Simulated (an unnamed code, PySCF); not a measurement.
Noncovalent pair: C2H2 (SMILES C#C) (first 4 atoms) with C2H2 (SMILES C#C); geometry from B3LYP-D3(BJ)/def2-TZVP.
(charge 0, multiplicity 1):
```xyz
8

C      0.738    -0.131    -0.667
C     -0.435     0.098    -0.750
H      1.779    -0.334    -0.595
H     -1.475     0.301    -0.825
C     -0.109     0.011     3.013
C     -0.194     0.020     4.208
H     -0.034     0.003     1.951
H     -0.270     0.027     5.267
```

Counterpoise-corrected where a basis set is named; no monomer relaxation. Rows marked so take none.

Cores are frozen in the correlated methods. CBS: X⁻³ extrapolation of the correlation energy, Hartree–Fock from the larger set. Rows in 6-31G* carry no dispersion term and start afresh at each structure (6-31G* with six Cartesian d functions). MP2/6-31G* freezes PySCF's default core.

Run with the unnamed code (Gaussian orbitals); PySCF for 6-31G* rows, M06-2X, the dispersion terms. Values without a source in brackets are computed.

```
level                                                     interaction energy (kJ/mol)
--------------------------------------------------------  ---------------------------
HF/aug-cc-pVDZ                                                                   -1.6
HF/aug-cc-pVTZ                                                                   -1.8
BP86/6-31G* (no counterpoise)                                                    -5.3
r2SCAN-D4/def2-TZVPPD                                                            -6.1
M06-2X/def2-TZVPPD                                                               -5.5
CAM-B3LYP/def2-TZVPPD                                                            -4.2
wB97M-V/def2-TZVPPD                                                              -6.1
MP2/6-31G* (no counterpoise)                                                        …
MP2/CBS(aug-cc-pVTZ, aug-cc-pVQZ) + ΔCCSD(T)/aug-cc-pVDZ                         -6.2
```

Task: Some entries are withheld; supply them.

Result: 
- MP2/6-31G* (no counterpoise), interaction energy (kJ/mol): -8.5

The unnamed code is a program for electronic structure.
